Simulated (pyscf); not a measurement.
Group migration: H₃C–CH(OH)–CH₂–O• -> H₃C–CH•–CH₂–O–OH

Gas phase, doublet surface, charge 0. Bonds broken: C2–O5. Bonds formed: O4–O5. PySCF, gas phase, ωB97X-D3(BJ)/def2-SVP geometries.

Transition state (Å):

```xyz
12

C     -0.0129     0.9096    -0.6179
C     -0.4768     0.6214     0.7653
C     -1.9057     0.3450     1.0509
O     -2.1928    -0.8249     0.3638
O     -0.5975    -1.5569     0.6848
H      0.1340     1.9951    -0.7710
H      0.9621     0.4281    -0.8032
H     -0.7403     0.5455    -1.3586
H      0.1966     0.8684     1.5942
H     -2.0897     0.2704     2.1404
H     -2.5681     1.1342     0.6370
H     -0.5457    -1.8379    -0.2411
```

One imaginary mode, 1846i cm⁻¹; descent along it reached the two sides named.

| bond | change | reactant side (Å) | saddle | product side |
|---|---|---|---|---|
| C2–O5 | breaks | 1.406 | 2.183 | 2.9 |
| O4–O5 | forms | 2.7 | 1.784 | 1.419 |

Electronic energies relative to the reactant's lowest minimum found (kcal/mol):

```json
[
 {"level": "ωB97X-D3(BJ)/def2-TZVP", "barrier": "87.5", "reaction energy": "+54.6"},
 {"level": "PBE/def2-TZVP", "barrier": "66.5", "reaction energy": "+49.9"},
 {"level": "r²SCAN/def2-TZVP", "barrier": "73.4", "reaction energy": "+52.1"},
 {"level": "B3LYP-D3(BJ)/def2-TZVP", "barrier": "76.8", "reaction energy": "+52.9"},
 {"level": "PBE0-D3(BJ)/def2-TZVP", "barrier": "82.8", "reaction energy": "+53.9"},
 {"level": "M06-2X/def2-TZVP", "barrier": "91.3", "reaction energy": "+54.7"},
 {"level": "ωB97M-D3(BJ)/def2-TZVP", "barrier": "86.1", "reaction energy": "+54.5"},
 {"level": "HF/def2-TZVP", "barrier": "115.1", "reaction energy": "+66.7"}
]
```

With ωB97M-D3(BJ)/def2-TZVP energies and thermal terms (ideal gas, 1 atm, RRHO with modes under 100 cm⁻¹ raised to 100, one conformer, R ln 2 for chiral ones without a mode under 150 cm⁻¹), in kcal/mol:

| T (K) | ΔH‡ | ΔG‡ | ΔH | ΔG |
|---|---|---|---|---|
| 298 | 83.7 | 83.1 | +53.8 | +52.1 |
| 600 | 83.8 | 82.3 | +54.2 | +50.1 |
| 900 | 83.6 | 81.6 | +54.3 | +48.1 |
| 1200 | 83.2 | 81.0 | +54.4 | +46.0 |

The saddle gets the R ln 2 term and the reactant, which has a stereocentre too, doesn't. The two should cancel, so ΔG‡ is too low by RT ln 2, which makes up much of its fall with temperature.

The same reactants have a lower exit, to H₃C–CH•–OH + H₂C=O (no saddle counted: cutting one bond, which may have a small barrier of its own, costs +13.4 kcal/mol at ωB97M-D3(BJ), against +86.1 kcal/mol here). H₃C–CH(OH)–CH₂–O• lies 11.4 kcal/mol over its isomer H₃C–C•(OH)–CH₂–OH (electronic energy, ωB97M-D3(BJ)). H₃C–CH•–CH₂–O–OH lies 65.9 kcal/mol over its isomer H₃C–C•(OH)–CH₂–OH (electronic energy, ωB97M-D3(BJ)). This is the saddle that the search found; another between the same sides may lie lower.
